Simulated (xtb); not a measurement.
# C3H4FN (SMILES CC1(F)C=N1): GFN2-xTB

Wanted: a geometry optimisation of C3H4FN. 

Program for the calculation: xtb 6.7.1.

2 further runs of the same task are left out: 2 set aside as unsound or not needed.

### Step 1. The molecule

C3H4FN: 9 atoms, total charge 0, spin state singlet. As SMILES, `CC1(F)C=N1`. All atoms were displaced at random from a relaxed shape. The run starts from this shape.

Bond lengths: C1–C2 1.489 Å, C2–F3 1.390 Å, C2–C4 1.512 Å, C2–N5 1.487 Å, C4–N5 1.363 Å, C1–H6 1.089 Å, C1–H7 1.165 Å, C1–H8 1.103 Å, C4–H9 1.044 Å. Some angles: C1–C2–F3 113.1°, C1–C2–C4 130.2°, C1–C2–N5 125.5°, F3–C2–C4 113.0°, F3–C2–N5 106.7°, C4–C2–N5 54.0°, C2–C4–N5 62.0°, C2–N5–C4 63.9°, C2–C1–H6 110.2°, C2–C1–H7 107.1°.

### Step 2. A structure relaxation at GFN2-xTB

The input, detailed.inp:

```
$opt
   engine=inertial
$end
```

The input, struc.xyz:

```xyz
9

C      0.97243000    -0.04228000     0.63049000
C     -0.08642000     0.14634000    -0.39977000
F      0.42466000     0.33411000    -1.67844000
C     -1.53568000    -0.28563000    -0.39984000
N     -1.26532000     1.04447000    -0.27374000
H      1.59256000    -0.90177000     0.37936000
H      1.67692000     0.88426000     0.57223000
H      0.43995000    -0.09930000     1.59488000
H     -2.23291000    -1.06200000    -0.40982000
```

Launch:

```console
$ xtb struc.xyz --opt tight --input detailed.inp > run.log
```

Log:

```text
* xtb version 6.7.1
   ID    Z sym.   atoms
    1    6 C      1, 2, 4
    2    9 F      3
    3    7 N      5
    4    1 H      6-9

           -------------------------------------------------
          |                Calculation Setup                |
           -------------------------------------------------

          program call               : xtb struc.xyz --opt tight --input detailed.inp
          coordinate file            : struc.xyz
          omp threads                :                     1

           -------------------------------------------------
          |                 G F N 2 - x T B                 |
           -------------------------------------------------

      * Hamiltonian:
        H0-scaling (s, p, d)           1.850000    2.230000    2.230000
        zeta-weighting                 0.500000
      * Dispersion:
        s8                             2.700000
        a1                             0.520000
        a2                             5.000000
        s9                             5.000000
      * Repulsion:
        kExp                           1.500000    1.000000
        rExp                           1.000000
      * Coulomb:
        alpha                          2.000000
        third order                    shell-resolved
        anisotropic                    true
        a3                             3.000000
        a5                             4.000000
        cn-shift                       1.200000
        cn-exp                         4.000000
        max-rad                        5.000000

          ...................................................
          :                      SETUP                      :
          :.................................................:
          :  # basis functions                  24          :
          :  # atomic orbitals                  24          :
          :  # shells                           14          :
          :  # electrons                        28          :
          :  max. iterations                   250          :
          :  Hamiltonian                  GFN2-xTB          :
          :  restarted?                      false          :
          :  GBSA solvation                  false          :
          :  PC potential                    false          :
          :  electronic temp.          300.0000000     K    :
          :  accuracy                    1.0000000          :
          :  -> integral cutoff          0.2500000E+02      :
          :  -> integral neglect         0.1000000E-07      :
          :  -> SCF convergence          0.1000000E-05 Eh   :
          :  -> wf. convergence          0.1000000E-03 e    :
          :  Broyden damping             0.4000000          :
          :  net charge                          0          :
          :  unpaired electrons                  0          :
          ...................................................

 iter      E             dE          RMSdq      gap      omega  full diag
   1    -16.1287791 -0.161288E+02  0.467E+00    3.26       0.0  T
   2    -16.1333460 -0.456687E-02  0.310E+00    3.11       1.0  T
   3    -16.1090599  0.242860E-01  0.220E+00    2.56       1.0  T
[... 6 lines of this table left out ...]
  10    -16.1433752 -0.879702E-09  0.238E-04    2.69     140.1  T

   *** convergence criteria satisfied after 10 iterations ***

         #    Occupation            Energy/Eh            Energy/eV
      -------------------------------------------------------------
         1        2.0000           -0.8117837             -22.0898
       ...           ...                  ...                  ...
         8        2.0000           -0.5303326             -14.4311
         9        2.0000           -0.4985170             -13.5653
        10        2.0000           -0.4904692             -13.3463
[... 8 lines of this table left out ...]
        19                          0.0579282               1.5763
       ...                                ...                  ...
        24                          0.5018470              13.6560
      -------------------------------------------------------------
                  HL-Gap            0.0988670 Eh            2.6903 eV
             Fermi-level           -0.3638754 Eh           -9.9016 eV

 SCC (total)                   0 d,  0 h,  0 min,  0.004 sec
 SCC setup                      ...        0 min,  0.000 sec (  2.064%)
 Dispersion                     ...        0 min,  0.000 sec (  0.989%)
 classical contributions        ...        0 min,  0.000 sec (  0.323%)
 integral evaluation            ...        0 min,  0.001 sec ( 13.471%)
 iterations                     ...        0 min,  0.002 sec ( 52.366%)
 molecular gradient             ...        0 min,  0.001 sec ( 28.252%)
 printout                       ...        0 min,  0.000 sec (  2.354%)

[... 24 lines left out ...]
          :   energy convergence        0.1000000E-05 Eh    :
[... 27 lines left out ...]
   gradient norm :     0.1621073 Eh/a0  converged?    E=F G=F D=F
[... 32 lines left out ...]
 * total energy  :   -16.0205760 Eh     change    :  -0.4105927E-02 Eh
[... 17 lines left out ...]
   gradient norm :     0.0529668 Eh/a0  converged?    E=F G=F D=F
[... 33 lines left out ...]
 * total energy  :   -16.0235891 Eh     change    :  -0.6990775E-04 Eh
[... 17 lines left out ...]
   gradient norm :     0.0659767 Eh/a0  converged?    E=F G=F D=F
[... 34 lines left out ...]
 * total energy  :   -16.0241526 Eh     change    :  -0.2364903E-03 Eh
[... 18 lines left out ...]
   gradient norm :     0.0542867 Eh/a0  converged?    E=F G=F D=F
[... 34 lines left out ...]
 * total energy  :   -16.0250224 Eh     change    :  -0.3182781E-03 Eh
[... 18 lines left out ...]
   gradient norm :     0.0399671 Eh/a0  converged?    E=F G=F D=F
[... 35 lines left out ...]
 * total energy  :   -16.0260612 Eh     change    :  -0.3497528E-03 Eh
[... 19 lines left out ...]
   gradient norm :     0.0360185 Eh/a0  converged?    E=F G=F D=F
[... 35 lines left out ...]
 * total energy  :   -16.0272444 Eh     change    :  -0.4411818E-03 Eh
[... 18 lines left out ...]
   gradient norm :     0.0316853 Eh/a0  converged?    E=F G=F D=F
[... 37 lines left out ...]
 * total energy  :   -16.0286241 Eh     change    :  -0.3524406E-03 Eh
[... 19 lines left out ...]
   gradient norm :     0.0170803 Eh/a0  converged?    E=F G=F D=F
[... 34 lines left out ...]
 * total energy  :   -16.0291541 Eh     change    :  -0.1280225E-03 Eh
[... 18 lines left out ...]
   gradient norm :     0.0173703 Eh/a0  converged?    E=F G=F D=F
[... 36 lines left out ...]
 * total energy  :   -16.0293935 Eh     change    :  -0.2427849E-04 Eh
[... 16 lines left out ...]
   gradient norm :     0.0108013 Eh/a0  converged?    E=F G=F D=T
[... 28 lines left out ...]
 * total energy  :   -16.0294082 Eh     change    :  -0.7219665E-05 Eh
[... 16 lines left out ...]
   gradient norm :     0.0098947 Eh/a0  converged?    E=F G=F D=T
[... 30 lines left out ...]
 * total energy  :   -16.0294404 Eh     change    :  -0.1214460E-04 Eh
[... 16 lines left out ...]
   gradient norm :     0.0085054 Eh/a0  converged?    E=F G=F D=F
[... 31 lines left out ...]
 * total energy  :   -16.0294913 Eh     change    :  -0.1931844E-04 Eh
[... 17 lines left out ...]
   gradient norm :     0.0068356 Eh/a0  converged?    E=F G=F D=F
[... 32 lines left out ...]
 * total energy  :   -16.0295595 Eh     change    :  -0.2377575E-04 Eh
[... 17 lines left out ...]
   gradient norm :     0.0043942 Eh/a0  converged?    E=F G=F D=F
[... 32 lines left out ...]
 * total energy  :   -16.0296173 Eh     change    :  -0.1493835E-04 Eh
[... 18 lines left out ...]
   gradient norm :     0.0034360 Eh/a0  converged?    E=F G=F D=F
[... 31 lines left out ...]
 * total energy  :   -16.0296343 Eh     change    :  -0.4582958E-05 Eh
[... 17 lines left out ...]
   gradient norm :     0.0033878 Eh/a0  converged?    E=F G=F D=F
[... 32 lines left out ...]
 * total energy  :   -16.0296474 Eh     change    :  -0.4923852E-05 Eh
[... 17 lines left out ...]
   gradient norm :     0.0033232 Eh/a0  converged?    E=F G=F D=F
[... 32 lines left out ...]
 * total energy  :   -16.0296674 Eh     change    :  -0.6911705E-05 Eh
[... 17 lines left out ...]
   gradient norm :     0.0019629 Eh/a0  converged?    E=F G=F D=F
[... 32 lines left out ...]
 * total energy  :   -16.0296773 Eh     change    :  -0.8221061E-06 Eh
[... 16 lines left out ...]
   gradient norm :     0.0017326 Eh/a0  converged?    E=T G=F D=T
[... 28 lines left out ...]
 * total energy  :   -16.0296783 Eh     change    :  -0.4726697E-06 Eh
[... 15 lines left out ...]
   gradient norm :     0.0015186 Eh/a0  converged?    E=T G=F D=T
[... 28 lines left out ...]
 * total energy  :   -16.0296803 Eh     change    :  -0.7253584E-06 Eh
[... 15 lines left out ...]
   gradient norm :     0.0011969 Eh/a0  converged?    E=T G=F D=T
[... 30 lines left out ...]
 * total energy  :   -16.0296830 Eh     change    :  -0.9574930E-06 Eh
[... 16 lines left out ...]
   gradient norm :     0.0008627 Eh/a0  converged?    E=T G=F D=F
[... 19 lines left out ...]
   *** GEOMETRY OPTIMIZATION CONVERGED AFTER 65 CYCLES ***
[... 53 lines left out ...]
          |                Final Singlepoint                |
[... 30 lines left out ...]
   *** convergence criteria satisfied after 3 iterations ***
[... 16 lines left out ...]
 SCC (total)                   0 d,  0 h,  0 min,  0.002 sec
 SCC setup                      ...        0 min,  0.000 sec (  2.173%)
 Dispersion                     ...        0 min,  0.000 sec (  1.003%)
 classical contributions        ...        0 min,  0.000 sec (  0.319%)
 integral evaluation            ...        0 min,  0.001 sec ( 22.658%)
 iterations                     ...        0 min,  0.001 sec ( 21.856%)
 molecular gradient             ...        0 min,  0.001 sec ( 48.683%)
 printout                       ...        0 min,  0.000 sec (  3.040%)

         :::::::::::::::::::::::::::::::::::::::::::::::::::::
         ::                     SUMMARY                     ::
         :::::::::::::::::::::::::::::::::::::::::::::::::::::
         :: total energy             -16.029684848185 Eh    ::
         :: gradient norm              0.000763000546 Eh/a0 ::
         :: HOMO-LUMO gap              3.343226688937 eV    ::
         ::.................................................::
         :: SCC energy               -16.203688043861 Eh    ::
         :: -> isotropic ES            0.023465130921 Eh    ::
         :: -> anisotropic ES          0.000514573565 Eh    ::
         :: -> anisotropic XC          0.009659222717 Eh    ::
         :: -> dispersion             -0.003965380942 Eh    ::
         :: repulsion energy           0.174003195676 Eh    ::
         :: add. restraining           0.000000000000 Eh    ::
         :: total charge               0.000000000000 e     ::
         :::::::::::::::::::::::::::::::::::::::::::::::::::::

           -------------------------------------------------
          |                Property Printout                |
           -------------------------------------------------

    * Orbital Energies and Occupations

         #    Occupation            Energy/Eh            Energy/eV
      -------------------------------------------------------------
         1        2.0000           -0.8168865             -22.2286
         2        2.0000           -0.7183535             -19.5474
         3        2.0000           -0.6466122             -17.5952
[... 20 lines of this table left out ...]
        24                          0.6584480              17.9173
      -------------------------------------------------------------
                  HL-Gap            0.1228613 Eh            3.3432 eV
             Fermi-level           -0.3517282 Eh           -9.5710 eV

     #   Z          covCN         q      C6AA      α(0)
     1   6 C        3.753    -0.125    22.950     6.831
     2   6 C        3.645     0.233    17.274     5.974
     3   9 F        0.784    -0.257    11.845     4.065
[... 5 lines of this table left out ...]
     9   1 H        0.927     0.079     1.991     2.206

 Mol. C6AA /au·bohr⁶  :        801.691481
 Mol. C8AA /au·bohr⁸  :      17860.537831
 Mol. α(0) /au        :         41.917502

Wiberg/Mayer (AO) data.
largest (>0.10) Wiberg bond orders for each atom

 ---------------------------------------------------------------------------
     #   Z sym  total        # sym  WBO       # sym  WBO       # sym  WBO
 ---------------------------------------------------------------------------
     1   6 C    3.990 --     2 C    1.004     8 H    0.983     6 H    0.977
                             7 H    0.975
     2   6 C    3.831 --     1 C    1.004     4 C    0.977     5 N    0.921
                             3 F    0.908
     3   9 F    1.022 --     2 C    0.908
     4   6 C    3.912 --     5 N    1.919     2 C    0.977     9 H    0.957
     5   7 N    2.946 --     4 C    1.919     2 C    0.921
     6   1 H    0.996 --     1 C    0.977
     7   1 H    0.994 --     1 C    0.975
     8   1 H    0.997 --     1 C    0.983
     9   1 H    0.994 --     4 C    0.957
 ---------------------------------------------------------------------------

Topologies differ in total number of bonds
Writing topology from bond orders to xtbtopo.mol

molecular dipole:
                 x           y           z       tot (Debye)
 q only:       -0.042      -0.623       0.765
   full:       -0.103      -0.991       0.770       3.199
molecular quadrupole (traceless):
                xx          xy          yy          xz          yz          zz
 q only:        2.453       2.364       0.228       1.874       1.068      -2.682
  q+dip:        3.157       4.930       0.597       2.691       1.487      -3.753
   full:        2.883       4.515      -0.420       2.629       1.215      -2.463

           -------------------------------------------------
          |                Geometry Summary                 |
           -------------------------------------------------

      molecular mass/u    :       73.0690771
   center of mass at/Å    :       -0.2140784       0.2324342      -0.4907266
  moments of inertia/u·Å² :        0.6460073E+02   0.8633568E+02   0.1226561E+03
rotational constants/cm⁻¹ :        0.2609511E+00   0.1952568E+00   0.1374382E+00

 * 8 selected distances

     #   Z          #   Z                                           value/Å
     1   6 C        2   6 C                                       1.5001570 (max)
     2   6 C        3   9 F                                       1.3785331
     2   6 C        4   6 C                                       1.4424332
     4   6 C        5   7 N                                       1.2630800
     1   6 C        6   1 H                                       1.0885197
     1   6 C        7   1 H                                       1.0887400
     1   6 C        8   1 H                                       1.0862616
     4   6 C        9   1 H                                       1.0629667 (min)

 * 4 distinct bonds (by element types)

   Z      Z             #   av. dist./Å        max./Å        min./Å
   1 H    6 C           4     1.0816220     1.0887400     1.0629667
   6 C    6 C           2     1.4712951     1.5001570     1.4424332
   6 C    7 N           1     1.2630800     1.2630800     1.2630800
   6 C    9 F           1     1.3785331     1.3785331     1.3785331

optimized geometry written to: xtbopt.xyz

           -------------------------------------------------
          | TOTAL ENERGY              -16.029684848185 Eh   |
          | GRADIENT NORM               0.000763000546 Eh/α |
          | HOMO-LUMO GAP               3.343226688937 eV   |
           -------------------------------------------------

------------------------------------------------------------------------
------------------------------------------------------------------------
 total:
 * wall-time:     0 d,  0 h,  0 min,  0.185 sec
 *  cpu-time:     0 d,  0 h,  0 min,  0.184 sec
 * ratio c/w:     0.994 speedup
 SCF:
 * wall-time:     0 d,  0 h,  0 min,  0.004 sec
 *  cpu-time:     0 d,  0 h,  0 min,  0.004 sec
 * ratio c/w:     0.983 speedup
 ANC optimizer:
 * wall-time:     0 d,  0 h,  0 min,  0.171 sec
 *  cpu-time:     0 d,  0 h,  0 min,  0.170 sec
 * ratio c/w:     0.995 speedup
```

Standard error:

```text
normal termination of xtb
```

It also wrote xtbopt.xyz:

```text
9
 energy: -16.029684848185 gnorm: 0.000763000546 xtb: 6.7.1
C            0.95837848044403       -0.00501047561820        0.60555123809531
C           -0.09611754590745        0.17927584533696       -0.44542324881061
F            0.44726706010246        0.28394475815554       -1.70801218667737
C           -1.46796347419901       -0.25968360015771       -0.36817977870178
N           -1.30864048991207        0.98447450722190       -0.21966165076468
H            1.53911795876458       -0.90049939284666        0.39173771364753
H            1.62522426730632        0.85561157102821        0.60648809451413
H            0.49445362883110       -0.09733899721255        1.58341275615034
H           -2.20552988542996       -1.02257421590749       -0.43056293745287
```

It took 0.21 s on 1 thread of Intel Xeon at 2.70GHz, shared host.

The path in brief:

| step | energy from the first frame kept (eV) |
| --- | --- |
| 0 | 0.0000 |
| 3 | -0.3364 |
| 6 | -0.4184 |
| 9 | -0.4337 |
| 12 | -0.4574 |
| 15 | -0.4857 |
| 18 | -0.5179 |
| 21 | -0.5554 |
| 24 | -0.5698 |
| 27 | -0.5763 |
| 30 | -0.5768 |
| 33 | -0.5776 |
| 36 | -0.5790 |
| 39 | -0.5809 |
| 42 | -0.5824 |
| 45 | -0.5829 |
| 48 | -0.5833 |
| 51 | -0.5838 |
| 54 | -0.5841 |
| 57 | -0.5841 |
| 60 | -0.5842 |
| 63 | -0.5842 |
| 65 | -0.5843 |

After the run. Bond lengths: C1–C2 1.500 Å, C2–F3 1.379 Å, C2–C4 1.442 Å, C2–N5 1.473 Å, C4–N5 1.263 Å, C1–H6 1.089 Å, C1–H7 1.089 Å, C1–H8 1.086 Å, C4–H9 1.063 Å. Some angles: C1–C2–F3 112.0°, C1–C2–C4 126.4°, C1–C2–N5 122.6°, F3–C2–C4 116.6°, F3–C2–N5 115.0°, C4–C2–N5 51.3°, C2–C4–N5 65.6°, C2–N5–C4 63.1°, C2–C1–H6 109.8°, C2–C1–H7 109.5°.

### Step 3. What came out

At GFN2-xTB:

| quantity | value |
| --- | --- |
| total energy at the end | -16.02968 Eh |
| dipole moment | 3.20 D |
| HOMO energy | -11.24 eV |
| LUMO energy | -7.90 eV |
| HOMO–LUMO gap | 3.34 eV |
| dispersion energy | -10.41 kJ/mol |
| mean polarisability (D4 model) | 41.9 bohr³ |

What this shows: At the final geometry: Bond lengths: C1–C2 1.500 Å, C2–F3 1.379 Å, C2–C4 1.442 Å, C2–N5 1.473 Å, C4–N5 1.263 Å, C1–H6 1.089 Å, C1–H7 1.089 Å, C1–H8 1.086 Å, C4–H9 1.063 Å. Some angles: C1–C2–F3 112.0°, C1–C2–C4 126.4°, C1–C2–N5 122.6°, F3–C2–C4 116.6°, F3–C2–N5 115.0°, C4–C2–N5 51.3°, C2–C4–N5 65.6°, C2–N5–C4 63.1°, C2–C1–H6 109.8°, C2–C1–H7 109.5°. The optimisation took 65 steps and changed the energy by -0.584 eV. Mulliken charges run from -0.26 on F3 to +0.23 on C2.
